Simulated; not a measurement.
# Nudged elastic band run: CH$_{5}$B

Input:

```yaml
crystal:
  periodic: [false, false, false]
  atoms:
    - { symbol: B, position_ang: [0.442465, -0.012422, 0.04142] }
    - { symbol: C, position_ang: [0.80974, -0.062572, 1.553227] }
    - { symbol: H, position_ang: [-0.002622, -0.377622, 2.21563] }
    - { symbol: H, position_ang: [1.72288, -0.619047, 1.787077] }
    - { symbol: H, position_ang: [1.023325, 0.990358, 1.816603] }
    - { symbol: H, position_ang: [1.292567, -0.091269, -0.803825] }
    - { symbol: H, position_ang: [-0.689855, 0.172575, -0.314831] }
basis:
  gaussian: { orbitals: "6-31G*" }
hamiltonian:
  xc: pbe0
neb:
  order_check: false
  images: 5
  f_tol: 0.5
  max_iterations: 60
  final_atoms:
    - { symbol: B, position_ang: [-0.14535443, -0.01106069, -1.23609236] }
    - { symbol: C, position_ang: [1.17136099, -0.04598467, 1.613605] }
    - { symbol: H, position_ang: [0.1961807, -0.43953121, 1.91235419] }
    - { symbol: H, position_ang: [1.96227884, -0.63230831, 2.08811045] }
    - { symbol: H, position_ang: [1.25366721, 1.00064003, 1.91690618] }
    - { symbol: H, position_ang: [1.29568603, -0.12008471, 0.52187085] }
    - { symbol: H, position_ang: [-1.13531933, 0.24833056, -0.5214533] }
  initial_path:
    images:
      - { positions_ang: [[0.442465, -0.012422, 0.04142], [0.80974, -0.062572, 1.553227], [-0.002622, -0.377622, 2.21563], [1.72288, -0.619047, 1.787077], [1.023325, 0.990358, 1.816603], [1.292567, -0.091269, -0.803825], [-0.689855, 0.172575, -0.314831]] }
      - { positions_ang: [[0.29639336, -0.00404394, 0.0266135], [0.89225152, -0.04432603, 1.52106465], [0.01623245, -0.35637552, 2.08364959], [1.75473792, -0.65516427, 1.79942828], [1.11361739, 0.99604432, 1.82368189], [1.32631027, -0.05953296, -0.54833312], [-0.80104291, 0.1233994, -0.4108038]] }
      - { positions_ang: [[0.15032171, 0.00433413, 0.011807], [0.97476304, -0.02608005, 1.48890231], [0.0350869, -0.33512905, 1.95166918], [1.78659584, -0.69128153, 1.81177957], [1.20390979, 1.00173063, 1.83076078], [1.36005353, -0.02779692, -0.29284124], [-0.91223081, 0.07422379, -0.5067766]] }
      - { positions_ang: [[0.00425007, 0.01271219, -0.0029995], [1.05727456, -0.00783408, 1.45673996], [0.05394135, -0.31388257, 1.81968877], [1.81845376, -0.7273988, 1.82413085], [1.29420218, 1.00741695, 1.83783967], [1.3937968, 0.00393912, -0.03734936], [-1.02341872, 0.02504819, -0.60274939]] }
      - { positions_ang: [[-0.0456181, 0.0047879, -0.41403045], [1.09530337, -0.02055094, 1.50902831], [0.10135447, -0.35576545, 1.85057724], [1.86639545, -0.69570197, 1.91212405], [1.28069052, 1.00515797, 1.86419518], [1.36109321, -0.03740216, 0.14905737], [-1.06071892, 0.09947565, -0.57565069]] }
      - { positions_ang: [[-0.09548626, -0.00313639, -0.82506141], [1.13333218, -0.03326781, 1.56131665], [0.14876758, -0.39764833, 1.88146571], [1.91433714, -0.66400514, 2.00011725], [1.26717886, 1.002899, 1.89055068], [1.32838962, -0.07874343, 0.33546411], [-1.09801913, 0.1739031, -0.548552]] }
      - { positions_ang: [[-0.14535443, -0.01106069, -1.23609236], [1.17136099, -0.04598467, 1.613605], [0.1961807, -0.43953121, 1.91235419], [1.96227884, -0.63230831, 2.08811045], [1.25366721, 1.00064003, 1.91690618], [1.29568603, -0.12008471, 0.52187085], [-1.13531933, 0.24833056, -0.5214533]] }
```

Command:

```bash
$ dft run input.yaml --threads 1 --pin off --max-ram 2048MiB --backend cpu --events-out ev --progress --plain --runs-dir out
```

Output, in part (warnings, iteration lines, the closing report on the highest movable image, with atoms numbered from 0):

```
NEB end point (image 0): max|allowed force component| = 1.747e-3 eV/Å (the criterion of neb.relax_end_points is 1.000e-1)
NEB end point (image 6): max|allowed force component| = 2.281e-2 eV/Å (the criterion of neb.relax_end_points is 1.000e-1)
NEB iter   1: max|band force component| = 9.774e0 eV/Å  barrier→ = 6.2647 eV  barrier← = 2.3015 eV  Δτ_max = 0.2000 Å  (153 SCF iters)
NEB iter   2: max|band force component| = 3.534e0 eV/Å  barrier→ = 4.9122 eV  barrier← = 0.9489 eV  Δτ_max = 0.1972 Å  (128 SCF iters)
NEB iter   3: max|band force component| = 3.696e0 eV/Å  barrier→ = 4.5987 eV  barrier← = 0.6355 eV  Δτ_max = 0.0997 Å  (122 SCF iters)
NEB iter   4: max|band force component| = 1.976e0 eV/Å  barrier→ = 4.4140 eV  barrier← = 0.4508 eV  Δτ_max = 0.1015 Å  (117 SCF iters)
NEB iter   5: max|band force component| = 6.133e-1 eV/Å  barrier→ = 4.2537 eV  barrier← = 0.2904 eV  Δτ_max = 0.2000 Å  (118 SCF iters)
NEB iter   6: max|band force component| = 9.351e-1 eV/Å  barrier→ = 4.3735 eV  barrier← = 0.4102 eV  Δτ_max = 0.0746 Å  (119 SCF iters)
NEB iter   7: max|band force component| = 6.529e-1 eV/Å  barrier→ = 4.3477 eV  barrier← = 0.3844 eV  CI = image 3  Δτ_max = 0.1003 Å  (112 SCF iters)
NEB iter   8: max|band force component| = 3.035e-1 eV/Å  barrier→ = 4.3492 eV  barrier← = 0.3859 eV  CI = image 3  Δτ_max = 0.0000 Å  (231 SCF iters)
Total energy: -1787.30160949 eV, -65.6821226724 hartree
Atom 0 at     0.251314    -0.005635    -0.552524 Å, force     0.122742     0.005269     0.489961 eV/Å
Atom 1 at     0.934276    -0.043183     1.457300 Å, force    -0.142027     0.030643    -0.301953 eV/Å
Atom 2 at     0.075818    -0.512606     1.934730 Å, force     0.006716    -0.051896    -0.001186 eV/Å
Atom 3 at     1.863785    -0.527311     1.762683 Å, force     0.073118     0.007688     0.024503 eV/Å
Atom 4 at     0.970618     1.028682     1.652486 Å, force    -0.019415     0.079289     0.065269 eV/Å
Atom 5 at     1.296649    -0.280688     0.112867 Å, force    -0.021072    -0.110552    -0.160475 eV/Å
Atom 6 at    -0.793960     0.340742    -0.072241 Å, force    -0.020061     0.039559    -0.116119 eV/Å
Dipole moment:     0.006347     0.027777     0.420143 e Å
```

The run converged. The threshold of 0.5 eV/Å is loose, so the images may lie well off the minimum-energy path. Neighbouring images differ by up to 2.3 eV, so the band resolves the path poorly. The order of the point at the top wasn't checked. The orbitals stay closed-shell, which can raise the energy where a bond breaks towards radicals; this wasn't checked here.

Final band (atoms are numbered from 1 in the order of the input):

```tsv
image	path coordinate (Å)	energy (kJ/mol)	B1–C2 (Å)	B1–H6 (Å)	C2–H6 (Å)
0	0.00	0.0	1.56	1.20	2.41
1	0.47	42.8	1.55	1.17	2.12
2	0.95	262.9	1.75	1.15	1.72
3	1.42	419.6	2.12	1.27	1.41
4	1.88	393.2	2.47	1.62	1.15
5	2.34	383.2	2.87	2.02	1.11
6	2.80	382.4	3.14	2.28	1.10
```

Run time: 36 s on 1 thread of Arm Neoverse V1, with other jobs on the host, peak memory 0.084 GiB.
